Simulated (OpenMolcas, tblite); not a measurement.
**How methods differ on C3H4F2 (SMILES C/C(F)=C\F)**

C3H4F2 has 9 atoms, charge 0, and is taken as a singlet. As SMILES, `C/C(F)=C\F`. Geometry: relaxed at PBE0-D4/def2-TZVP.

```xyz
9

C    -0.0836   -0.9056   -0.7071
C     0.4636    0.1938    0.1109
F     1.8039    0.3066    0.0672
C    -0.1908    1.0618    0.8647
F    -1.5259    1.0182    0.9628
H    -1.1689   -0.9341   -0.6233
H     0.3243   -1.8647   -0.3768
H     0.1890   -0.7701   -1.7573
H     0.2769    1.8479    1.4419
```

Each level gives the vertical ionisation energy (to the doublet cation) (eV). The values are calculated.

| level | kind | program | value (eV) | less CCSD(T)/6-31G* | CPU time (all runs) |
| --- | --- | --- | --- | --- | --- |
| IPEA1-xTB | semi-empirical | tblite | 14.82 | +5.48 | – |
| HF/6-31G* (spherical functions) | Hartree–Fock | OpenMolcas | 8.63 | -0.71 | 11 s |
| SVWN5/6-31G* (spherical functions) | LDA | OpenMolcas | 9.27 | -0.07 | 55 s |
| PBE/6-31G* (spherical functions) | GGA | OpenMolcas | 9.05 | -0.29 | 84 s |
| revPBE/6-31G* (spherical functions) | GGA | OpenMolcas | 8.98 | -0.36 | 86 s |
| M06-L/6-31G* (spherical functions) | meta-GGA | OpenMolcas | 9.26 | -0.08 | 2.2 min |
| M06-2X/6-31G* (spherical functions) | hybrid meta-GGA | OpenMolcas | 9.55 | +0.21 | 1.8 min |
| PBE0/6-31G* (spherical functions) | global hybrid | OpenMolcas | 9.32 | -0.02 | 77 s |
| CCSD(T)/6-31G* (spherical functions), open shells restricted | coupled cluster or CI | OpenMolcas | 9.34 | 0.00 | 2.1 min |

Differences are taken from CCSD(T)/6-31G* (spherical functions), open shells restricted for orientation; it has basis-set and higher-order errors of its own. The values span 8.63 to 14.82 eV. The xTB values lack the empirical shift that such differences need. CPU times are rough (shared hosts, several kinds of processor): they show what a rung costs within a factor of a few.

Hardware for the timed runs behind this: one thread of Arm Neoverse V2. The machines were shared with other jobs.
